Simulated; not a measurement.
The input, for the program:

```yaml
crystal:
  periodic: [false, false, false]
  atoms:
    - {symbol: Li, position_ang: [0.000000, -0.094442, 2.774037]}
    - {symbol: Be, position_ang: [0.000000, -0.147031, -2.107839]}
    - {symbol: H, position_ang: [0.000000, 1.964985, -0.256328]}
basis:
  gaussian: {orbitals: cc-pVDZ}
magnetization: {spin_polarized: false, initial_magnetization: 2}
correlation: {method: fic_mrcisd_q, electrons: outside_noble_gas, active_space: {window: {electrons: 4, orbitals: 4}, places: [1, 2]}}
```

```sh
$ dft run in.yaml --threads 1 --pin off --events-out ev --progress --plain --max-ram 2393MiB
```

Q: What does the program do with this input?

A: Refused. The input was made wrong on purpose (two definitions of the active space), so the run isn't a sound calculation of what was asked.
```
Error: invalid value for `correlation.active_space`: name one of window, places and ras
```

Run time: the run behind this (3 atoms in its input) lasted 0.03 s of wall time on one thread of Arm Neoverse V2. The host was shared, and the program was a development build.
